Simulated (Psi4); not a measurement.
# SiH4S (Si(SH)H3) at CAM-B3LYP/6-311+G(d,p) (sweep point 3)

What is the vertical electron affinity of SiH4S (Si(SH)H3) at CAM-B3LYP/6-311+G** (sweep point 3)? Input form: a Python script.

The results are computed with Psi4 1.11.

4 further runs of the same task are left out: 4 set aside as unsound or not needed.

### 1 The system as given

SiH4S: 6 atoms, total charge 0, spin state singlet. As SMILES, `[H][Si]([H])([H])S`. Geometry: relaxed at GFN2-xTB.

Bond lengths: Si1–S2 2.147 Å, S2–H3 1.325 Å, Si1–H4 1.452 Å, Si1–H5 1.457 Å, Si1–H6 1.458 Å. Angles: Si1–S2–H3 97.0°, S2–Si1–H4 103.2°, S2–Si1–H5 107.7°, S2–Si1–H6 107.7°, H4–Si1–H5 113.2°, H4–Si1–H6 113.1°, H5–Si1–H6 111.3°.

### 2 A single-point energy at CAM-B3LYP/6-311+G(d,p) (sweep point 3)

Contents of calc.py:

```python
import psi4

psi4.set_memory('1600 MB')
psi4.set_num_threads(1)
psi4.core.set_output_file('output.dat', False)

geom = psi4.geometry("""
0 1
Si     0.201210    -0.014540    -0.544580
S      0.253720     0.019820     1.601470
H     -1.056810     0.059910     1.795240
H      1.606010    -0.020690    -0.909950
H     -0.503230     1.180600    -0.990160
H     -0.500900    -1.225100    -0.952020
symmetry c1
""")

options = {'basis': '6-311+G**', 'puream': True, 'scf_type': 'pk', 'dft_radial_points': 35, 'dft_spherical_points': 110}
psi4.set_options(options)

E, wfn = psi4.energy('cam-b3lyp', return_wfn=True)
print(f'total energy {E:.8f} hartree = {E * 27.211386:.5f} eV')
```

Launch:

```bash
$ python calc.py
```

output.dat:

```text
[...]
  Running in c1 symmetry.
[...]
  Nuclear repulsion =   89.527504102436609
[...]
  Multiplicity = 1
[...]
  Nalpha       = 17
  Nbeta        = 17
[...]
    Number of basis functions: 84
[...]
   @RKS iter   1:  -690.07043254479311   -3.14802e-01   5.80808e-03 ADIIS/DIIS
[...]
   @RKS iter   7:  -690.12852395796847   -6.53463e-08   8.01031e-07 DIIS
[...]
    Orbital Energies [Eh]
    ---------------------
    Doubly Occupied:
       1A    -88.906434     2A    -66.192453     3A     -7.999599
       4A     -5.963547     5A     -5.960171     6A     -5.954855
       7A     -5.371056     8A     -3.731156     9A     -3.728578
      10A     -3.728382    11A     -0.820037    12A     -0.626574
      13A     -0.486601    14A     -0.442156    15A     -0.431070
      16A     -0.384256    17A     -0.318145
[...]
  @RKS Final Energy:  -690.12852395796847
   => Energetics <=
    Nuclear Repulsion Energy =             89.5275041024366089
    One-Electron Energy =               -1131.9772183560971826
    Two-Electron Energy =                 388.8672620502389918
    DFT Exchange-Correlation Energy =     -36.5460717545468015
    Empirical Dispersion Energy =           0.0000000000000000
    VV10 Nonlocal Energy =                  0.0000000000000000
    Total Energy =                       -690.1285239579684685
[...]
 Multipole Moments:
 ------------------------------------------------------------------------------------
     Multipole            Electronic (a.u.)      Nuclear  (a.u.)        Total (a.u.)
 ------------------------------------------------------------------------------------
 L = 1.  Multiply by 2.5417464519 to convert [e a0] to [Debye]
 Dipole X            :          0.8178627           -1.2039031           -0.3860404
 Dipole Y            :          0.0207444           -0.0178975            0.0028468
 Dipole Z            :          2.4550390           -3.0322731           -0.5772341
 Magnitude           :                                                    0.6944311
[...]
```

On the terminal:

```text
total energy -690.12852396 hartree = -18779.35366 eV
```

Wall time 3.6 s (1 thread of Intel Xeon Platinum 8488C (Sapphire Rapids), shared host); peak memory 0.38 GiB.

### 3 The doublet anion at the same level

Contents of calc.py:

```python
import psi4

psi4.set_memory(1600000000)
psi4.set_num_threads(1)
psi4.core.set_output_file('run.log', False)

m = psi4.geometry("""
-1 2
Si     0.201210    -0.014540    -0.544580
S      0.253720     0.019820     1.601470
H     -1.056810     0.059910     1.795240
H      1.606010    -0.020690    -0.909950
H     -0.503230     1.180600    -0.990160
H     -0.500900    -1.225100    -0.952020
units angstrom
symmetry c1
""")

psi4.set_options({
    'basis': '6-311+G**',
    'reference': 'uks',
    'puream': True,
    'scf_type': 'pk',
    'dft_radial_points': 35,
    'dft_spherical_points': 110,
    'maxiter': 150,
})

energy_value, wavefunction = psi4.energy("cam-b3lyp", molecule=m, return_wfn=True)
print(f'total energy {energy_value:.8f} hartree = {energy_value * 27.211386:.5f} eV')
```

Launch:

```bash
$ python calc.py
```

run.log:

```text
[...]
  Running in c1 symmetry.
[...]
  Nuclear repulsion =   89.527504102436609
[...]
  Multiplicity = 2
[...]
  Nalpha       = 18
  Nbeta        = 17
[...]
    Number of basis functions: 84
[...]
   @UKS iter   1:  -689.91247531437830   -1.56845e-01   7.31770e-03 ADIIS/DIIS
[...]
   @UKS iter  13:  -690.09514616528395   -6.37386e-07   5.83953e-07 DIIS
[...]
   @S^2 Observed:                7.509483220E-01
[...]
    Orbital Energies [Eh]
    ---------------------
    Alpha Occupied:
       1A    -88.739773     2A    -66.028070     3A     -7.834073
       4A     -5.797661     5A     -5.794301     6A     -5.789430
       7A     -5.205921     8A     -3.565779     9A     -3.563798
      10A     -3.563603    11A     -0.657652    12A     -0.465242
      13A     -0.325404    14A     -0.281622    15A     -0.270895
      16A     -0.225479    17A     -0.158573    18A      0.053843
    Alpha Virtual:
      19A      0.140638    20A      0.162545    21A      0.166994
      22A      0.176622    23A      0.198143    24A      0.205718
      25A      0.221396    26A      0.229791    27A      0.237820
[...]
  @UKS Final Energy:  -690.09514616528395
   => Energetics <=
    Nuclear Repulsion Energy =             89.5275041024366089
    One-Electron Energy =               -1137.5064938147313569
    Two-Electron Energy =                 394.4882462698503218
    DFT Exchange-Correlation Energy =     -36.6044027228393816
    Empirical Dispersion Energy =           0.0000000000000000
    VV10 Nonlocal Energy =                  0.0000000000000000
    Total Energy =                       -690.0951461652838361
[...]
 Multipole Moments:
 ------------------------------------------------------------------------------------
     Multipole            Electronic (a.u.)      Nuclear  (a.u.)        Total (a.u.)
 ------------------------------------------------------------------------------------
 L = 1.  Multiply by 2.5417464519 to convert [e a0] to [Debye]
 Dipole X            :          1.6894132           -1.2039031            0.4855101
 Dipole Y            :          0.0071994           -0.0178975           -0.0106982
 Dipole Z            :          2.9504704           -3.0322731           -0.0818027
 Magnitude           :                                                    0.4924695
[...]
```

On the terminal:

```text
total energy -690.09514617 hartree = -18778.44540 eV
```

Wall time 5.7 s (1 thread of Intel Xeon Platinum 8488C (Sapphire Rapids), shared host); peak memory 0.38 GiB.

### 4 What came out

Level: CAM-B3LYP/6-311+G** (sweep point 3).

| quantity | value |
| --- | --- |
| singlet SiH4S: total energy | -690.12852 Eh |
| singlet SiH4S: dipole moment | 1.77 D |
| singlet SiH4S: HOMO energy | -8.66 eV |
| singlet SiH4S: LUMO energy | 0.35 eV |
| singlet SiH4S: HOMO–LUMO gap | 9.01 eV |
| doublet anion: total energy | -690.09515 Eh |
| doublet anion: HOMO energy (highest over α and β) | 1.47 eV |
| doublet anion: LUMO energy (lowest over α and β) | 3.75 eV |
| doublet anion: ⟨S²⟩ | 0.751 |
| vertical electron affinity (to the doublet anion) | -0.908 eV |

**Reading.** The anion lies 0.91 eV (20.9 kcal/mol) above the neutral: the electron isn't bound at this level, and such a value depends on the basis. The HOMO (doublet anion) lies at positive energy, 1.47 eV; only total energies tell whether the electron is bound.
